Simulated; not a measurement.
Input file:

```yaml
crystal:
  periodic: [false, false, false]
  atoms:
    - { symbol: C, position_ang: [-0.5657, 0.4546, -0.597] }
    - { symbol: C, position_ang: [0.3482, -0.5859, -0.1465] }
    - { symbol: Si, position_ang: [1.3966, -0.1331, 1.2943] }
    - { symbol: H, position_ang: [-1.1251, 0.1533, -1.4664] }
    - { symbol: H, position_ang: [-0.0793, 1.3973, -0.9387] }
    - { symbol: H, position_ang: [-1.3152, 0.793, 0.1849] }
    - { symbol: H, position_ang: [1.0243, -0.856, -0.9837] }
    - { symbol: H, position_ang: [2.65053, -0.60425, 0.76582] }
    - { symbol: H, position_ang: [0.5908, 0.1931, 2.5331] }
basis:
  gaussian: { orbitals: STO-3G }
hamiltonian:
  xc: b3lyp
relax:
  f_tol: 0.02
  max_steps: 50
```

Command:

```bash
$ dft run input.yaml --threads 1 --pin off --max-ram 2048MiB --backend cpu --events-out ev --progress --plain --runs-dir out
```

Hardware: 1 thread of Arm Neoverse V2 (shared host).

**Question.** Roughly how long does this run take, and how much memory?

**Answer.** 12 s, with a peak of 0.11 GiB, for 10 ionic steps.
